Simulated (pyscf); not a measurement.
This saddle point was located with ωB97X-D3(BJ)/def2-SVP in PySCF.

```
B
N 1 1.4305
H 2 1.0137 1 117.98
H 2 1.0143 3 109.53 1 136.82
N 1 1.4320 2 123.86 3 169.20
H 5 1.0147 1 116.81 2 -164.20
H 5 1.0147 6 108.94 1 -134.00
N 1 1.5750 2 114.68 3 -41.37
H 8 1.0210 1 113.35 2 -12.57
H 8 1.0215 9 109.37 1 126.90
H 8 1.0993 9 112.93 10 126.28
S 11 1.9560 8 135.68 9 118.28
H 12 1.3489 11 93.78 8 -93.42
```
Charge 0, spin multiplicity 1.

Surface: singlet, charge 0. Lowest wavenumbers (cm⁻¹): 347i, 116, 157, 230, 250.

Question: Name the species on either side of this saddle.

Answer: H₂N–B(NH₂)–NH₂ + H₂S <-> H₂N–B(NH₂)–SH + NH₃, a four-centre exchange read from left to right: B–N, H–S broken and B–S, H–N formed. At ωB97M-D3(BJ)/def2-TZVP it lies +22.1 kcal/mol from the left side and +18.2 kcal/mol from the right (each side as separated species at their lowest minima found). On the reactant side the descent ends in a complex (not fully relaxed), 4.7 kcal/mol under the separated species and 26.7 kcal/mol under the saddle at ωB97X-D3(BJ)/def2-TZVP. On the product side the descent ends in an adduct with a B–N contact, 3.1 kcal/mol over the separated species and 16.8 kcal/mol under the saddle at ωB97X-D3(BJ)/def2-TZVP. What is counted as broken (B–N) persists as a longer contact in the product adduct; parting that adduct is a step of its own. The reactants may also form a dative adduct at H₂N–B(NH₂)–NH₂; it and routes through it were not searched. One saddle was located; it need not be the lowest between these sides.
